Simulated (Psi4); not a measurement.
# PBE/cc-pVQZ (density fitting, sweep point 5) run of AlH2F (SMILES [H][Al]([H])[F])

Aim: the vertical singlet–triplet gap of AlH2F at PBE/cc-pVQZ (density fitting, sweep point 5), from 2 runs. 

The calculation is run with Psi4 1.11.

## (1) The molecule

The species is AlH2F (4 atoms), meant as a singlet with charge 0. As SMILES, `[H][Al]([H])[F]`. The shape comes from GFN2-xTB, which is rough for such elements, and wasn't checked as a minimum.

Bond lengths: Al1–F4 1.642 Å, Al1–H2 1.528 Å, Al1–H3 1.528 Å. Angles: H2–Al1–F4 119.2°, H3–Al1–F4 119.2°, H2–Al1–H3 121.7°.

## (2) A single-point energy at PBE/cc-pVQZ (density fitting, sweep point 5)

job.in

```
memory 1.6 GB

molecule {
  Al     0.019600     0.032680     0.000940
  H      1.546910    -0.017870     0.014080
  H     -0.738990     1.358820    -0.019420
  F     -0.827520    -1.373630     0.004400
  units angstrom
  symmetry c1
}

set basis cc-pVQZ
set puream true
set scf_type df
set dft_radial_points 99
set dft_spherical_points 590

E, wfn = energy('pbe', return_wfn=True)
print_variables()
```

On the command line:

```
$ psi4 -i job.in -o job.out -n 1
```

job.out:

```text
[...]
  Running in c1 symmetry.
[...]
  Nuclear repulsion =   50.398213572615205
[...]
  Multiplicity = 1
[...]
  Nalpha       = 12
  Nbeta        = 12
[...]
    Number of basis functions: 174
[...]
   @DF-RKS iter   1:  -343.23351124278685   -3.89786e-01   3.24009e-03 ADIIS/DIIS
[...]
   @DF-RKS iter   7:  -343.34944947916262   -3.02598e-07   5.36112e-07 DIIS
[...]
    Orbital Energies [Eh]
    ---------------------
    Doubly Occupied:
       1A    -55.394691     2A    -24.218425     3A     -3.948114
       4A     -2.557266     5A     -2.548453     6A     -2.546140
       7A     -1.047354     8A     -0.414561     9A     -0.355784
      10A     -0.354658    11A     -0.341648    12A     -0.273875
[...]
  @DF-RKS Final Energy:  -343.34944947916262
   => Energetics <=
    Nuclear Repulsion Energy =             50.3982135726152052
    One-Electron Energy =                -578.4110365192091194
    Two-Electron Energy =                 214.3232340407266747
    DFT Exchange-Correlation Energy =     -29.6598605732953544
    Empirical Dispersion Energy =           0.0000000000000000
    VV10 Nonlocal Energy =                  0.0000000000000000
    Total Energy =                       -343.3494494791626153
[...]
 Multipole Moments:
 ------------------------------------------------------------------------------------
     Multipole            Electronic (a.u.)      Nuclear  (a.u.)        Total (a.u.)
 ------------------------------------------------------------------------------------
 L = 1.  Multiply by 2.5417464519 to convert [e a0] to [Debye]
 Dipole X            :         -1.2884379            1.5211152            0.2326774
 Dipole Y            :         -2.1380441            2.5246823            0.3866382
 Dipole Z            :          0.0115380           -0.0100376            0.0015004
 Magnitude           :                                                    0.4512539
[...]
```

Run time: 15 s. Hardware: 1 thread of Intel Xeon Platinum 8259CL at 2.50GHz (Skylake/Cascade Lake), shared host; peak memory 1.3 GiB.

## (3) The triplet, same level

job.dat

```
memory 1600 mb

molecule {
  0 3
  Al     0.019600     0.032680     0.000940
  H      1.546910    -0.017870     0.014080
  H     -0.738990     1.358820    -0.019420
  F     -0.827520    -1.373630     0.004400
  symmetry c1
}

set {
  reference            uks
  puream               true
  scf_type             df
  dft_radial_points    99
  dft_spherical_points 590
  maxiter              150
}

e_tot = energy('pbe/cc-pVQZ')
print_variables()
```

On the command line:

```
$ psi4 job.dat job.out -n 1
```

job.out:

```text
[...]
  Running in c1 symmetry.
[...]
  Nuclear repulsion =   50.398213572615205
[...]
  Multiplicity = 3
[...]
  Nalpha       = 13
  Nbeta        = 11
[...]
    Number of basis functions: 174
[...]
   @DF-UKS iter   1:  -343.05724795243043   -2.13523e-01   3.17020e-03 DIIS/ADIIS
[...]
   @DF-UKS iter  10:  -343.16319165898835   -3.09614e-08   6.74327e-07 DIIS
[...]
   @S^2 Observed:                2.003162754E+00
[...]
    Orbital Energies [Eh]
    ---------------------
    Alpha Occupied:
       1A    -55.410980     2A    -24.241224     3A     -3.965101
       4A     -2.569614     5A     -2.568295     6A     -2.565792
       7A     -1.068061     8A     -0.459803     9A     -0.393782
      10A     -0.393274    11A     -0.370229    12A     -0.357357
      13A     -0.118445
    Alpha Virtual:
      14A     -0.063629    15A     -0.029327    16A      0.019171
      17A      0.023064    18A      0.049886    19A      0.064249
      20A      0.068864    21A      0.089167    22A      0.111137
      23A      0.146344    24A      0.194091    25A      0.204935
[...]
  @DF-UKS Final Energy:  -343.16319165898835
   => Energetics <=
    Nuclear Repulsion Energy =             50.3982135726152052
    One-Electron Energy =                -577.7439266642998064
    Two-Electron Energy =                 213.7497287582181400
    DFT Exchange-Correlation Energy =     -29.5672073255218528
    Empirical Dispersion Energy =           0.0000000000000000
    VV10 Nonlocal Energy =                  0.0000000000000000
    Total Energy =                       -343.1631916589883531
[...]
 Multipole Moments:
 ------------------------------------------------------------------------------------
     Multipole            Electronic (a.u.)      Nuclear  (a.u.)        Total (a.u.)
 ------------------------------------------------------------------------------------
 L = 1.  Multiply by 2.5417464519 to convert [e a0] to [Debye]
 Dipole X            :         -1.2169934            1.5211152            0.3041219
 Dipole Y            :         -2.0204212            2.5246823            0.5042611
 Dipole Z            :          0.0041049           -0.0100376           -0.0059327
 Magnitude           :                                                    0.5889011
[...]
```

Wall time 28 s (1 thread of Intel Xeon Platinum 8259CL at 2.50GHz (Skylake/Cascade Lake), shared host); peak memory 1.3 GiB.

## (4) Results

At PBE/cc-pVQZ (density fitting, sweep point 5):

```
                                        quantity          value
                           singlet: total energy  -343.34945 Eh
                          singlet: dipole moment         1.15 D
                            singlet: HOMO energy       -7.45 eV
                            singlet: LUMO energy       -2.12 eV
                          singlet: HOMO–LUMO gap        5.33 eV
                           triplet: total energy  -343.16319 Eh
                          triplet: dipole moment         1.50 D
     triplet: HOMO energy (highest over α and β)       -3.22 eV
                                   triplet: ⟨S²⟩          2.003
vertical energy of the triplet above the singlet       5.068 eV
```

At this shape the triplet lies 5.07 eV (489 kJ/mol) above the singlet.
